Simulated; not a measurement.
**SiH2S (SMILES [SiH]S) at 6 levels**

Aim: a comparison of 6 runs (UHF/STO-3G, BHLYP/STO-3G, r2SCAN0/STO-3G, revPBE/STO-3G, CCSDTQ/STO-3G, FCI/STO-3G) of SiH2S. 

The results are computed with an electronic-structure code.

46 further runs of the same task are left out: 46 set aside as unsound or not needed.

### Step 1. Starting point

The species is SiH2S (4 atoms), meant as a singlet with charge 0. SMILES: `[SiH]S`. The H3–Si1 distance was set to 2.288 Å, away from the relaxed value. At this shape a bond of the SMILES string is far longer than usual.

Bond lengths: Si1–S2 2.115 Å, S2–H4 1.346 Å. Angles: Si1–S2–H4 97.5°. A long bond or contact: Si1–H3 2.288 Å.

### Step 2. A single-point energy at UHF/STO-3G (run 1)

Contents of in.yaml:

```yaml
crystal:
  periodic: [false, false, false]
  atoms:
    - {symbol: Si, position_ang: [-0.902957, -1.016199, -0.249054]}
    - {symbol: S, position_ang: [-0.449657, 1.017001, -0.616754]}
    - {symbol: H, position_ang: [1.017500, -1.190800, 0.981400]}
    - {symbol: H, position_ang: [-1.529857, 1.304201, -1.366354]}
basis:
  gaussian: {orbitals: STO-3G}
hamiltonian: {xc: hf}
magnetization: {spin_polarized: true}
accuracy: high
```

Started as:

```console
$ dft run in.yaml --threads 1 --pin off --max-ram 2610MiB --events-out events.jsonl --progress --plain --runs-dir runs
```

Log:

```text
Warning: RAYON_NUM_THREADS=1 ignored (pool sized by the plan → 1); use --threads N
Functional definition: HF
  name "HF"
  exchange = exact_x
  correlation = 0
342 factors; integrals over basis functions are off by at most 1.0e-8 eV
mean field evaluation 1: about -18494.1063 eV, gradient 1.4e1 eV
mean field evaluation 2: about -18494.1376 eV, gradient 1.4e1 eV
mean field evaluation 4: about -18497.0202 eV, gradient 7.0e-1 eV
mean field evaluation 8: about -18497.0266 eV, gradient 2.6e-2 eV
mean field evaluation 16: about -18497.8672 eV, gradient 2.4e-1 eV
mean field evaluation 32: about -18497.8573 eV, gradient 1.4e-4 eV
mean field evaluation 64: about -18497.0645 eV, gradient 1.2e0 eV
mean field evaluation 96: about -18496.0127 eV, gradient 4.8e0 eV
mean field -18497.85727180 eV, -679.7837164408 hartree, gradient 1.7e-8 eV, S^2 0.669861; 5 other end points of the search recorded, 0 dependent functions left out
reference -18497.85727180 eV, -679.7837164408 hartree; 16, 16 occupied and 4, 4 virtual orbitals, 342 factors
Total energy: -18497.85727180 eV, -679.7837164408 hartree
```

Wall time 0.3 s (1 thread of AMD EPYC 7R43 (Zen 3), shared host).

### Step 3. The energy at BHLYP/STO-3G (run 2)

in.yaml: that of step 2 with these lines changed.

```diff
@@ -9,4 +9,3 @@
   gaussian: {orbitals: STO-3G}
-hamiltonian: {xc: hf}
-magnetization: {spin_polarized: true}
+hamiltonian: {xc: {name: BHLYP}}
 accuracy: high
```

Started as:

```console
$ dft run in.yaml --threads 1 --pin off --max-ram 2610MiB --events-out events.jsonl --progress --plain --runs-dir runs
```

Log:

```text
Warning: RAYON_NUM_THREADS=1 ignored (pool sized by the plan → 1); use --threads N
Functional definition: BHLYP
  name "BHLYP"
  parameter a = 0.5
  exchange = (1 - a)*b88_x + a*exact_x
  correlation = lyp_c
342 factors; integrals over basis functions are off by at most 1.0e-8 eV
mean field evaluation 1: about -18526.4094 eV, gradient 2.1e1 eV
mean field evaluation 2: about -18522.9348 eV, gradient 3.6e1 eV
mean field evaluation 4: about -18529.6413 eV, gradient 6.1e-1 eV
mean field evaluation 8: about -18529.6325 eV, gradient 9.3e-3 eV
mean field evaluation 16: about -18529.6325 eV, gradient 4.6e-8 eV
mean field -18529.63253846 eV, -680.9514359524 hartree, gradient 4.6e-8 eV, S^2 0.000000; 0 other end points of the search recorded, 0 dependent functions left out
reference -18529.63255715 eV, -680.9514366392 hartree; 16, 16 occupied and 4, 4 virtual orbitals, 342 factors
Total energy: -18529.63255715 eV, -680.9514366392 hartree
```

Run time: 0.81 s. Hardware: 1 thread of AMD EPYC 7R43 (Zen 3), shared host; peak memory 0.11 GiB.

Runs 3 to 5 aren't shown in full; the table further down has their settings and results.

### Step 4. The energy at FCI/STO-3G (run 6)

Contents of molecule.yaml:

```yaml
crystal:
  periodic: [false, false, false]
  atoms:
    - {symbol: Si, position_ang: [-0.902957, -1.016199, -0.249054]}
    - {symbol: S, position_ang: [-0.449657, 1.017001, -0.616754]}
    - {symbol: H, position_ang: [1.017500, -1.190800, 0.981400]}
    - {symbol: H, position_ang: [-1.529857, 1.304201, -1.366354]}
basis:
  gaussian: {orbitals: STO-3G}
accuracy: high
correlation: {method: fci, frozen_orbitals: {H: 0, S: 5, Si: 5}}
```

Started as:

```console
$ dft run molecule.yaml --threads 1 --pin off --max-ram 2610MiB --events-out events.jsonl --progress --plain --runs-dir runs
```

Log:

```text
Warning: RAYON_NUM_THREADS=1 ignored (pool sized by the plan → 1); use --threads N
[... 4 set-up lines as earlier in the session ...]
342 factors; integrals over basis functions are off by at most 1.0e-8 eV
mean field evaluation 1: about -18494.1063 eV, gradient 2.0e1 eV
mean field evaluation 2: about -18494.1376 eV, gradient 2.0e1 eV
mean field evaluation 4: about -18497.0202 eV, gradient 9.9e-1 eV
mean field evaluation 8: about -18497.0266 eV, gradient 3.7e-2 eV
mean field -18497.02658635 eV, -679.7531893135 hartree, gradient 9.1e-9 eV, S^2 0.000000; 0 other end points of the search recorded, 0 dependent functions left out; unrestricted orbitals would lower it
mean field evaluation 16: about -18496.9862 eV, gradient 2.0e1 eV
10 core orbitals not correlated: weight in the atoms' cores, before any rotation towards them, 1.000 or more for the frozen orbitals, at most 0.000 for the correlated occupied ones
reference -18497.02658635 eV, -679.7531893135 hartree; 6, 6 occupied and 4, 4 virtual orbitals, 342 factors
state -18500.58359587 eV, -679.8839070021 hartree
Total energy: -18500.58359587 eV, -679.8839070021 hartree
```

Wall time 0.34 s (1 thread of AMD EPYC 7R43 (Zen 3), shared host).

### Step 5. All runs side by side

```csv
run,level,frozen core orbitals,energy (Eh),wall time
1,UHF/STO-3G,–,-679.783716,0.3 s
2,BHLYP/STO-3G,–,-680.951437,0.81 s
3,r2SCAN0/STO-3G,–,-680.922150,1.7 s
4,revPBE/STO-3G,–,-680.838193,0.83 s
5,CCSDTQ/STO-3G,10,-679.883979,2.1 s
6,FCI/STO-3G,10,-679.883907,0.34 s
```

### Step 6. What came out

```
                                           quantity          value
                                run 6: total energy  -679.88391 Eh
run 6: correlation energy (10 core orbitals frozen)     -130.7 mEh
```

**Reading.** Against full CI in this basis: UHF +100.2 mEh; CCSDTQ -0.1 mEh. Totals of different functionals can't be ranked against each other. In run 5 the log says that unrestricted orbitals would lower the reference, so the values rest on an unstable closed-shell determinant (other closed-shell runs at this shape may share the fault). In runs 1, 2, 3, 4, 5, 6 the basis is minimal, so the values are rough. Spin contamination of the reference: run 1 ⟨S²⟩ = 0.67. Where it is this large, the reference is a mixture of spin states, and values that rest on it are in doubt. All runs together took 6.1 s, the longest 2.1 s.
